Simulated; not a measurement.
Input (PBE0/def2-TZVPD):

Input:
```yaml
crystal:
  periodic: [false, false, false]
  atoms:
    - {symbol: C, position_ang: [-1.09700735, 0.02218577, -0.07657521]}
    - {symbol: C, position_ang: [0.33441975, 0.08650174, -0.42881282]}
    - {symbol: N, position_ang: [1.27777891, -0.09409640, 0.42009836]}
    - {symbol: H, position_ang: [-1.59949817, -0.77086170, -0.63461098]}
    - {symbol: H, position_ang: [-1.18011220, -0.19946646, 1.00036048]}
    - {symbol: H, position_ang: [-1.58931638, 0.97687793, -0.27410985]}
basis:
  gaussian:
    orbitals: def2-TZVPD
hamiltonian:
  xc: {name: PBE0}
magnetization: {spin_polarized: true, initial_magnetization: 2}
output: {forces: true}
```

Output:

```
WARN dft: RAYON_NUM_THREADS=1 ignored (pool sized by the plan → 1); use --threads N
Functional definition: PBE0
integrals: 0.03 GiB planned
680 factors; their error is unknown
mean field: 0.50 GiB planned
mean field evaluation 1: about -3600.8861 eV, gradient 3.0e1 eV
mean field evaluation 2: about -3601.1649 eV, gradient 2.8e1 eV
mean field evaluation 4: about -3604.8528 eV, gradient 2.9e0 eV
mean field evaluation 8: about -3604.8972 eV, gradient 1.1e-1 eV
mean field evaluation 16: about -3604.8948 eV, gradient 8.0e-4 eV
mean field -3604.89482203 eV, -132.4774412240 hartree, gradient 1.4e-5 eV, S^2 2.004712; 1 other end points of the search recorded, 0 dependent functions left out
the calculation of the forces begins
reference -3604.89485420 eV, -132.4774424062 hartree; 12, 10 occupied and 126, 128 virtual orbitals, 680 factors
Total energy: -3604.89485420 eV, -132.4774424062 hartree
Atom 0 at    -1.097007     0.022186    -0.076575 Å, force     0.164862    -0.000607    -0.001715 eV/Å
Atom 1 at     0.334420     0.086502    -0.428813 Å, force    -0.057868    -0.033807     0.165533 eV/Å
Atom 2 at     1.277779    -0.094096     0.420098 Å, force    -0.123763     0.024187    -0.113767 eV/Å
Atom 3 at    -1.599498    -0.770862    -0.634611 Å, force    -0.003571    -0.010925    -0.022603 eV/Å
Atom 4 at    -1.180112    -0.199466     1.000360 Å, force     0.023736     0.002135    -0.011022 eV/Å
Atom 5 at    -1.589316     0.976878    -0.274110 Å, force    -0.003396     0.019016    -0.016427 eV/Å
Dipole moment:    -0.546836     0.036160    -0.159862 e Å
```
